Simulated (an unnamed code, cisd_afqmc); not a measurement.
Species: N₂, charge 0, singlet. N2 (SMILES N#N).
B3LYP-D3(BJ)/def2-TZVP minimum from the unnamed code:
```xyz
2

N      0.0000     0.0000    -0.5454
N      0.0000     0.0000     0.5454
```

Atomisation energy term by term, kcal/mol (programs: unnamed code, cisd_afqmc). Open shells are spin-unrestricted; no spin-orbit coupling. Correlated methods leave the cores frozen. Rows without X2C or -DK are non-relativistic. AFQMC is phaseless with a CISD trial state; ± is one standard error, without the phaseless bias. Outlying blocks are dropped, and bars are widened where a walk drifts. Over all cases where full CI ran beside it in this data, AFQMC minus full CI had a median of +0.1 mEh and passed +0.4 mEh in a tenth of the cases. CBS(X,Y): correlation extrapolated as X^-3, Hartree-Fock from the larger set (Q,5: extrapolated as (X+1)exp(-9√X)). A bracket is a step between two methods taken in the basis named. 'core' is core correlation in cc-pwCVTZ, 'X2C' scalar relativity in cc-pVTZ-DK, both at CCSD(T).

| term | basis | kcal/mol |
|---|---|---|
| Hartree-Fock | CBS(cc-pVQZ,cc-pV5Z) | 116.20 |
| CCSD correlation | CBS(cc-pVQZ,cc-pV5Z) | 101.45 |
| (T) | CBS(cc-pVQZ,cc-pV5Z) | 9.31 |
| CCSDT(Q) - CCSD(T) | cc-pVQZ | 0.44 |
| CCSDTQ - CCSDT(Q) | cc-pVDZ | -0.15 |
| core correlation | cc-pwCVTZ | 0.96 |
| scalar relativity | X2C, cc-pVTZ-DK | -0.13 |
| minus zero-point energy | B3LYP-D3(BJ)/def2-TZVP, harmonic | -3.51 |
| sum: D0 |  | 224.6 |

The step beyond CCSD(T) by other levels: CCSDTQ in cc-pVDZ 0.73; AFQMC/CISD in cc-pVDZ 0.33 ± 0.18; CCSDT(Q) in cc-pVDZ 0.87; AFQMC/CISD in cc-pVTZ 0.32 ± 0.18; CCSDT(Q) in cc-pVTZ 0.47; AFQMC/CISD in cc-pVQZ 0.18 ± 0.19 kcal/mol.
